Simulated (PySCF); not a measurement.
Input for PySCF:
```python
from pyscf import gto, scf, mp

mol = gto.Mole()
mol.atom = '''
    C     0.011373    0.000430    0.891075
    C     0.062646   -0.660086   -0.417299
    C     0.042471    0.661450   -0.417679
    H    -0.793042   -0.011643    1.608887
    H     0.070983   -1.567004   -0.972284
    H     0.023123    1.567880   -0.973188
'''
mol.basis = '6-31g'
mol.charge = 2
mol.spin = 1
mol.verbose = 4
mol.build()

mf = scf.UHF(mol)
mf.kernel()

pt = mp.MP2(mf)
pt.kernel()
print('E(MP2) = %.10f' % pt.e_tot)
mf.analyze()
```

**Question.** What does this run give for the nuclear repulsion energy, number of basis functions, total energy, SCF-reference <S^2>, SCF-reference HOMO energy, MP2 correlation energy?

**Answer.** 
```yaml
nuclear_repulsion_energy: 57.9584 Eh
number_of_basis_functions: 33
total_energy: -114.406506 Ha
SCF-reference <S^2>: 0.894
SCF-reference HOMO energy: -28.59 eV
MP2 correlation energy: -0.2295 Eh
```

These values belong to the state on which the SCF converged, which isn't shown to be the lowest.
